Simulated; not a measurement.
Pulling the pair apart

The pair of CH5N (SMILES CN, atoms 1–7) and CH2O (SMILES C=O, atoms 8–11), both closed shells, in one local arrangement (a lower one may exist), relaxed at PBE0-D4/def2-TZVP:

```csv
atom,x (Å),y (Å),z (Å)
C1,0.7591,0.0540,-1.5557
N2,-0.4674,0.3248,-0.8254
H3,0.6995,-0.7727,-2.2778
H4,1.5565,-0.1846,-0.8480
H5,1.0694,0.9500,-2.0986
H6,-0.7513,-0.4917,-0.2951
H7,-1.2209,0.5445,-1.4638
C8,-0.4082,-0.0941,2.3455
O9,-0.6918,-1.1712,1.8992
H10,-0.2731,0.0587,3.4347
H11,-0.2718,0.7821,1.6851
```

CH2O is shifted rigidly along the line between the mean atom positions of the two fragments (negative: closer). Counterpoise interaction energies in kcal/mol. Program: an electronic-structure code. Basis: def2-TZVPPD. Cores are frozen in the correlated methods.

| shift (Å) | r2SCAN-D4 | PBE0-D4 | PBE-D4 |
| --- | --- | --- | --- |
| -0.32 | -2.31 | -2.51 | -2.37 |
| -0.16 | -3.51 | -3.67 | -3.59 |
| 0.00 | -3.82 | -3.98 | -3.95 |
| 0.16 | -3.69 | -3.86 | -3.85 |
| 0.38 | -3.19 | -3.38 | -3.39 |
| 0.80 | -2.17 | -2.35 | -2.37 |
| 1.60 | -0.98 | -1.07 | -1.05 |
| 3.20 | -0.28 | -0.28 | -0.26 |

(1) What does CCSD(T) give at these shifts? (An estimate is asked for; the value comes from the calculation.)

T1 diagnostic: at most 0.013.

## Answers

(1) Computed: -1.66, -3.07, -3.54, -3.52, -3.11, -2.17, -1.00, -0.29 kcal/mol. For zero shift, CCSD(T) at an estimated basis limit (MP2 extrapolated from triple and quadruple zeta, plus CCSD(T) − MP2 in triple zeta) gives -3.91 kcal/mol. These are counterpoise interaction energies, counted from the two frozen fragments.

For scale, one of the runs: CCSD(T)/def2-TZVPPD, 270 basis functions, launched by `dft run in.yaml --threads 4 --pin off --events-out ev --progress --plain --max-ram 9574MiB`. Time: 2.7 min of wall clock on 4 CPU threads of an Arm Neoverse V1; the host was shared. Peak host memory: 7.3 GiB.
